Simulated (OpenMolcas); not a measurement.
**C5H8 (spiropentane) at CCSD(T)/ANO-XS-VDZP (DKH2, Cholesky decomposition)**

Aim: the energy change on altering one bond length of C5H8 (spiropentane) at CCSD(T)/ANO-XS-VDZP (DKH2, Cholesky decomposition), from 2 runs. 

The results are computed with OpenMolcas 26.06.

### Step 1. Starting point

The species is C5H8 (13 atoms), meant as a singlet with charge 0. As SMILES, `C1CC12CC2`. The coordinates come from a GFN2-xTB relaxation.

Bond lengths: C1–C2 1.514 Å, C1–C3 1.478 Å, C2–C3 1.478 Å, C3–C4 1.478 Å, C3–C5 1.478 Å, C4–C5 1.514 Å, C1–H6 1.081 Å, C1–H7 1.081 Å, C2–H8 1.081 Å, C2–H9 1.081 Å, C4–H10 1.081 Å, C4–H11 1.081 Å, C5–H12 1.081 Å, C5–H13 1.081 Å. Some angles: C1–C2–C3 59.2°, C2–C1–C3 59.2°, C1–C3–C2 61.6°, C1–C3–C4 137.6°, C1–C3–C5 137.6°, C2–C3–C4 137.5°, C2–C3–C5 137.5°, C4–C3–C5 61.6°, C3–C4–C5 59.2°, C3–C5–C4 59.2°.

### Step 2. A single-point energy at CCSD(T)/ANO-XS-VDZP (DKH2, Cholesky decomposition)

Contents of job.inp:

```
&gateway
coord
13
angstrom
C       -0.633700       0.282750       1.305530
C       -1.021880      -0.941280       0.503550
C        0.000380       0.000530       0.000490
C        1.368010      -0.070480      -0.555690
C        0.288030       0.729290      -1.252960
H       -0.053790       0.139370       2.206240
H       -1.344250       1.094330       1.371890
H       -1.993700      -0.953040       0.030880
H       -0.703750      -1.909020       0.863870
H        1.693820      -0.993430      -1.013800
H        2.160250       0.469120      -0.056700
H       -0.112210       0.344250      -2.180120
H        0.352800       1.807610      -1.223180
basis = ANO-XS-VDZP
group = NoSym
&seward
high
relativistic = R02E00
&scf
prorbitals = 1 1
&chcc
frozen = 5
&cht3
frozen = 5
```

The run is started by

```sh
$ export MOLCAS_MEM=1860
$ pymolcas job.inp > job.log
```

Standard output:

```text
--- Start Module: gateway ---
[...]
--- Stop Module: gateway /rc=_RC_ALL_IS_WELL_ ---
[...]
      Basis functions          110
[...]
       Convergence after  11 Iterations
[...]
::    Total SCF energy                               -193.9966957638
[...]
      Total spin, S                                     0.0000000000
[...]
      Total electronic charge=   38.000000
      Total            charge=   -0.000000
[...]
      Dipole Moment (debye):
      Origin of the operator (angstrom)=    0.0001    0.0001    0.0001
                   X=  4.7472E-05               Y= -1.8993E-04               Z=  1.9296E-05           Total=  1.9672E-04
      Quadrupole Moment (debye*angstrom):
[...]
--- Start Module: chcc ---
[...]
--- Stop Module: chcc /rc=_RC_ALL_IS_WELL_ ---
[...]
--- Start Module: cht3 ---
[...]
--- Stop Module: cht3 /rc=_RC_ALL_IS_WELL_ ---
[...]
```

Run time: 11 min. Hardware: 1 thread of Arm Neoverse V1, shared host; peak memory 0.27 GiB.

### Step 3. The distorted shape

Contents of job.inp:

```
>>> EXPORT MOLCAS_PRINT=2

&GATEWAY
 Coord
 13
 angstrom
 C       -0.147793       0.288630       1.541864
 C       -0.535973      -0.935400       0.739884
 C        0.486287       0.006410       0.236824
 C        1.853917      -0.064600      -0.319356
 C        0.773937       0.735170      -1.016626
 H        0.432117       0.145250       2.442574
 H       -0.858343       1.100210       1.608224
 H       -1.993700      -0.953040       0.030880
 H       -0.217843      -1.903140       1.100204
 H        2.179727      -0.987550      -0.777466
 H        2.646157       0.475000       0.179634
 H        0.373697       0.350130      -1.943786
 H        0.838707       1.813490      -0.986846
 Basis
 ANO-XS-VDZP
 Group
 NoSym

&SEWARD
 High
 Relativistic
 R02E00

&SCF
 PrOrbitals
 1 1

&CHCC
 Frozen
 5

&CHT3
 Frozen
 5
```

The run is started by

```sh
$ export MOLCAS_MEM=1860
$ pymolcas job.inp > job.log
```

Standard output:

```text
--- Start Module: gateway ---
[...]
--- Stop Module: gateway /rc=_RC_ALL_IS_WELL_ ---
[...]
      Basis functions          110
[...]
       Convergence after  11 Iterations
[...]
::    Total SCF energy                               -193.9117587471
[...]
      Total spin, S                                     0.0000000000
[...]
      Total electronic charge=   38.000000
      Total            charge=   -0.000000
[...]
      Dipole Moment (debye):
      Origin of the operator (angstrom)=    0.4788    0.0059    0.2330
                   X=  7.7455E-01               Y=  2.6133E-01               Z=  2.1412E-01           Total=  8.4503E-01
      Quadrupole Moment (debye*angstrom):
[...]
--- Start Module: chcc ---
[...]
--- Stop Module: chcc /rc=_RC_ALL_IS_WELL_ ---
[...]
--- Start Module: cht3 ---
[...]
--- Stop Module: cht3 /rc=_RC_ALL_IS_WELL_ ---
[...]
```

Wall time 12 min (1 thread of Arm Neoverse V1, shared host); peak memory 0.27 GiB.

### Step 4. Summary of results

Level: CCSD(T)/ANO-XS-VDZP (DKH2, Cholesky decomposition), 5 core orbitals frozen.

| quantity | value |
| --- | --- |
| first shape: total energy | -194.75780 Eh |
| first shape: dipole moment (mean-field density) | 0.00 D |
| first shape: HOMO energy (Hartree–Fock orbitals) | -10.60 eV |
| first shape: LUMO energy (Hartree–Fock orbitals) | 6.46 eV |
| first shape: HOMO–LUMO gap (Hartree–Fock orbitals) | 17.06 eV |
| first shape: correlation energy (5 core orbitals frozen) | -761.1 mEh |
| first shape: (T) correction | -23.64 mEh |
| distorted shape: total energy | -194.68453 Eh |
| distorted shape: dipole moment (mean-field density) | 0.85 D |
| distorted shape: HOMO energy (Hartree–Fock orbitals) | -10.49 eV |
| distorted shape: LUMO energy (Hartree–Fock orbitals) | 4.06 eV |
| distorted shape: HOMO–LUMO gap (Hartree–Fock orbitals) | 14.54 eV |
| distorted shape: correlation energy (5 core orbitals frozen) | -772.8 mEh |
| distorted shape: (T) correction | -25.58 mEh |
| energy change with the C2–H8 bond stretched from 1.081 to 1.621 Å | 1.994 eV |

What this shows: With the C2–H8 bond stretched from 1.081 to 1.621 Å the energy rises by 1.99 eV (192 kJ/mol). The first shape isn't relaxed at this level, so the change isn't measured from a minimum. The triples (first shape) make up 3.1 % of the correlation energy. Mulliken charges (distorted shape) of the mean-field density run from -0.36 on C4 to +0.19 on H9. The triples (distorted shape) make up 3.3 % of the correlation energy.
